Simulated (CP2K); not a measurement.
# r2SCAN/def2-SVP run of C4H6S (2,3-dihydrothiophene)

What is the energy change on altering one bond length of C4H6S (2,3-dihydrothiophene) at r2SCAN/def2-SVP? 

Program for the calculation: CP2K 2026.2.

1 further run of the same task is left out (it didn't finish).

**1. The structure to begin with**

The species is C4H6S (11 atoms), meant as a singlet with charge 0. SMILES: `C1=CSCC1`. The coordinates come from a PBE0-D4/def2-TZVP relaxation. This is one conformer, not always the lowest.

Bond lengths: C1–C2 1.329 Å, C2–S3 1.749 Å, S3–C4 1.823 Å, C1–C5 1.500 Å, C4–C5 1.528 Å, C1–H6 1.083 Å, C2–H7 1.082 Å, C4–H8 1.089 Å, C4–H9 1.092 Å, C5–H10 1.099 Å, C5–H11 1.093 Å. Some angles: C1–C2–S3 115.0°, C2–C1–C5 114.2°, C2–S3–C4 90.3°, S3–C4–C5 106.7°, C1–C5–C4 106.3°, C1–C2–H7 126.2°, S3–C2–H7 118.7°, C2–C1–H6 123.2°, C5–C1–H6 122.4°, S3–C4–H8 109.2°.

**2. A single-point energy at r2SCAN/def2-SVP**

File run.inp:

```
&GLOBAL
    PROJECT_NAME run
    RUN_TYPE ENERGY
    PRINT_LEVEL MEDIUM
&END GLOBAL
&FORCE_EVAL
    METHOD QUICKSTEP
    &DFT
        BASIS_SET_FILE_NAME ./def2_svp.basis
        POTENTIAL_FILE_NAME POTENTIAL
        &QS
            METHOD GAPW
            EPS_DEFAULT 1.0E-10
        &END QS
        &MGRID
            CUTOFF 280
            REL_CUTOFF 50
            NGRIDS 4
        &END MGRID
        &POISSON
            PERIODIC NONE
            POISSON_SOLVER MULTIPOLE
        &END POISSON
        &SCF
            SCF_GUESS ATOMIC
            EPS_SCF 1.0E-06
            MAX_SCF 40
            &OT
                MINIMIZER CG
                PRECONDITIONER FULL_SINGLE_INVERSE
                LINESEARCH 3PNT
            &END OT
            &OUTER_SCF
                EPS_SCF 1.0E-06
                MAX_SCF 10
            &END OUTER_SCF
        &END SCF
        &XC
            &XC_FUNCTIONAL
                &MGGA_X_R2SCAN
                &END MGGA_X_R2SCAN
                &MGGA_C_R2SCAN
                &END MGGA_C_R2SCAN
            &END XC_FUNCTIONAL
        &END XC
        &PRINT
            &MOMENTS
                PERIODIC F
                REFERENCE COM
                MAX_MOMENT 1
            &END MOMENTS
            &MO_CUBES
                NLUMO 3
                NHOMO -1
                WRITE_CUBE F
            &END MO_CUBES
            &LOWDIN ON
            &END LOWDIN
            &HIRSHFELD OFF
            &END HIRSHFELD
        &END PRINT
    &END DFT
    &SUBSYS
        &CELL
            ABC 10.8 11.1 9.9
            PERIODIC NONE
        &END CELL
        &COORD
            C      5.485550     6.656850     4.735300
            C      6.471750     6.357650     5.575100
            S      6.425750     4.733150     6.221400
            C      4.726750     4.522250     5.594500
            C      4.556050     5.515150     4.446200
            H      5.402250     7.614450     4.236300
            H      7.287650     7.008150     5.861200
            H      4.581750     3.485550     5.293200
            H      4.040650     4.751750     6.412900
            H      4.830650     5.054750     3.487100
            H      3.512350     5.828550     4.360600
        &END COORD
        &KIND C
            BASIS_SET def2-SVP
            POTENTIAL ALL
            LEBEDEV_GRID 194
            RADIAL_GRID 100
        &END KIND
        &KIND S
            BASIS_SET def2-SVP
            POTENTIAL ALL
            LEBEDEV_GRID 194
            RADIAL_GRID 100
        &END KIND
        &KIND H
            BASIS_SET def2-SVP
            POTENTIAL ALL
            LEBEDEV_GRID 194
            RADIAL_GRID 100
        &END KIND
    &END SUBSYS
&END FORCE_EVAL
```

The run is started by

```bash
$ OMP_NUM_THREADS=1 cp2k.psmp -i run.inp > run.out 2>&1
```

The program printed, shortened:

```text
CP2K| version string:                                       CP2K version 2026.2
[...]
 GLOBAL| Method name                                                        CP2K
[...]
 GLOBAL| Run type                                                         ENERGY
[...]
 DFT| Spin restricted Kohn-Sham (RKS) calculation                            RKS
 DFT| Multiplicity                                                             1
[...]
 DFT| Charge                                                                   0
[...]
 FUNCTIONAL| MGGA_X_R2SCAN:
[...]
 FUNCTIONAL| MGGA_C_R2SCAN:
[...]
 QS| Method:                                                                GAPW
[...]
 QS| Density cutoff [a.u.]:                                                140.0
[...]
 QS| Relative density cutoff [a.u.]:                                        25.0
[...]
                             - Atoms:                                         11
[...]
                             - Spherical basis functions:                    104
[...]
 Number of electrons:                                                         46
[...]
     1 OT CG       0.64E-01    1.8     0.72520911      -532.7788459442 -5.33E+02
[...]
    15 OT CG       0.16E-02    2.0     0.00000087      -553.8409272491 -2.27E-12
  *** SCF run converged in    15 steps ***
[...]
  Overlap energy of the core charge distribution:               0.00001064685261
  Self energy of the core charge distribution:               -296.85732235826123
  Core Hamiltonian energy:                                   -254.33500532506980
  Hartree energy:                                              90.73534275818689
  Exchange-correlation energy:                                -13.31552751343889
[...]
                     Mulliken Population Analysis
 #  Atom  Element  Kind  Atomic population                           Net charge
       1     C        1          6.115242                             -0.115242
       2     C        1          6.063351                             -0.063351
       3     S        2         16.082133                             -0.082133
       4     C        1          6.114376                             -0.114376
       5     C        1          5.971623                              0.028377
       6     H        3          0.968931                              0.031069
       7     H        3          0.942181                              0.057819
       8     H        3          0.925687                              0.074313
       9     H        3          0.917491                              0.082509
      10     H        3          0.947296                              0.052704
      11     H        3          0.951688                              0.048312
 # Total charge                             46.000000                 -0.000000
[...]
  Dipole moment [Debye]
    X= -0.1263164E+01 Y=  0.4303120E+00 Z= -0.8748182E+00  Total=      1.5956373
[...]
 HOMO - LUMO gap [eV] :    4.471811
 ENERGY| Total FORCE_EVAL ( QS ) energy [hartree]           -553.840927249074184
[...]
```

Wall time 12 min (1 thread of Arm Neoverse V1, shared host); peak memory 0.72 GiB.

**3. The distorted shape**

File run.inp:

```
&GLOBAL
 PROJECT_NAME run
 RUN_TYPE ENERGY
 PRINT_LEVEL MEDIUM
&END GLOBAL

&FORCE_EVAL
 METHOD Quickstep
 &DFT
  BASIS_SET_FILE_NAME ./def2_svp.basis
  POTENTIAL_FILE_NAME POTENTIAL
  &QS
   METHOD GAPW
   EPS_DEFAULT 1.0E-10
  &END QS
  &MGRID
   CUTOFF 280
   REL_CUTOFF 50
   NGRIDS 4
  &END MGRID
  &POISSON
   PERIODIC NONE
   POISSON_SOLVER MULTIPOLE
  &END POISSON
  &SCF
   SCF_GUESS ATOMIC
   EPS_SCF 1.0E-07
   MAX_SCF 100
   ADDED_MOS 3
   &DIAGONALIZATION
    ALGORITHM STANDARD
   &END DIAGONALIZATION
   &MIXING
    METHOD DIRECT_P_MIXING
    ALPHA 0.4
   &END MIXING
  &END SCF
  &XC
   &XC_FUNCTIONAL
    &MGGA_X_R2SCAN
    &END MGGA_X_R2SCAN
    &MGGA_C_R2SCAN
    &END MGGA_C_R2SCAN
   &END XC_FUNCTIONAL
  &END XC
  &PRINT
   &MOMENTS
    PERIODIC F
    REFERENCE COM
    MAX_MOMENT 1
   &END MOMENTS
   &MO ON
    ENERGIES T
    OCCUPATION_NUMBERS T
    NDIGITS 6
    &EACH
     QS_SCF 0
    &END EACH
    ADD_LAST NUMERIC
   &END MO
   &LOWDIN ON
   &END LOWDIN
   &HIRSHFELD OFF
   &END HIRSHFELD
  &END PRINT
 &END DFT
 &SUBSYS
  &CELL
   ABC 10.8 11.1 10.2
   PERIODIC NONE
  &END CELL
  &COORD
   UNIT bohr
   C      0.3743793     2.2607398    -0.1631684
   C      2.2380272     1.6953338     1.4238236
   S      2.1510998    -1.3745263     2.6451536
   C     -1.0595449    -1.7730696     1.4604843
   C     -1.3821211     0.1032395    -0.7094882
   H      0.2169651     4.0703416    -1.1061417
   H      3.7798548     2.9246006     1.9644742
   H     -1.3335552    -3.7321486     0.8911098
   H     -2.3560860    -1.3393774     3.0070361
   H     -0.7075135    -1.0278220    -3.0657027
   H     -3.3544283     0.6954797    -0.8712488
  &END COORD
  &TOPOLOGY
   &CENTER_COORDINATES
   &END CENTER_COORDINATES
  &END TOPOLOGY
  &KIND C
   BASIS_SET def2-SVP
   POTENTIAL ALL
   LEBEDEV_GRID 194
   RADIAL_GRID 100
  &END KIND
  &KIND S
   BASIS_SET def2-SVP
   POTENTIAL ALL
   LEBEDEV_GRID 194
   RADIAL_GRID 100
  &END KIND
  &KIND H
   BASIS_SET def2-SVP
   POTENTIAL ALL
   LEBEDEV_GRID 194
   RADIAL_GRID 100
  &END KIND
 &END SUBSYS
&END FORCE_EVAL
```

The run is started by

```bash
$ OMP_NUM_THREADS=1 cp2k.psmp -i run.inp > run.out 2>&1
```

The program printed, shortened:

```text
CP2K| version string:                                       CP2K version 2026.2
[...]
 GLOBAL| Method name                                                        CP2K
[...]
 GLOBAL| Run type                                                         ENERGY
[...]
 DFT| Spin restricted Kohn-Sham (RKS) calculation                            RKS
 DFT| Multiplicity                                                             1
[...]
 DFT| Charge                                                                   0
[...]
 FUNCTIONAL| MGGA_X_R2SCAN:
[...]
 FUNCTIONAL| MGGA_C_R2SCAN:
[...]
 QS| Method:                                                                GAPW
[...]
 QS| Density cutoff [a.u.]:                                                140.0
[...]
 QS| Relative density cutoff [a.u.]:                                        25.0
[...]
                             - Atoms:                                         11
[...]
                             - Spherical basis functions:                    104
[...]
 Number of electrons:                                                         46
[...]
     1 P_Mix/Diag. 0.40E+00    1.9     0.45489175      -554.6887682407 -5.55E+02
[...]
    17 DIIS/Diag.  0.16E-06    2.2     0.00000006      -553.8087975859  6.82E-13
  *** SCF run converged in    17 steps ***
[...]
  Overlap energy of the core charge distribution:               0.00000994743160
  Self energy of the core charge distribution:               -296.85732235826123
  Core Hamiltonian energy:                                   -254.57174750572392
  Hartree energy:                                              90.92982466073545
  Exchange-correlation energy:                                -13.22374781569909
[...]
  Dipole moment [Debye]
    X= -0.1179011E+01 Y=  0.5387961E+00 Z= -0.3969333E+00  Total=      1.3557004
 ENERGY| Total FORCE_EVAL ( QS ) energy [hartree]           -553.808797585862635
[...]
```

It took 39 s on 1 thread of Arm Neoverse V1, shared host; peak memory 0.77 GiB.

**4. What came out**

Level: r2SCAN/def2-SVP.

| quantity | value |
| --- | --- |
| first shape: total energy | -553.84093 Eh |
| first shape: dipole moment | 1.60 D |
| first shape: HOMO energy | -4.87 eV |
| first shape: LUMO energy | -0.39 eV |
| first shape: HOMO–LUMO gap | 4.47 eV |
| distorted shape: total energy | -553.80880 Eh |
| distorted shape: dipole moment | 1.36 D |
| distorted shape: HOMO energy | -4.97 eV |
| distorted shape: LUMO energy | -0.76 eV |
| distorted shape: HOMO–LUMO gap | 4.20 eV |
| energy change with the C5–H10 bond stretched from 1.099 to 1.428 Å | 0.874 eV |

**Reading.** With the C5–H10 bond stretched from 1.099 to 1.428 Å the energy rises by 0.87 eV (84.4 kJ/mol). The first shape isn't relaxed at this level, so the change isn't measured from a minimum.
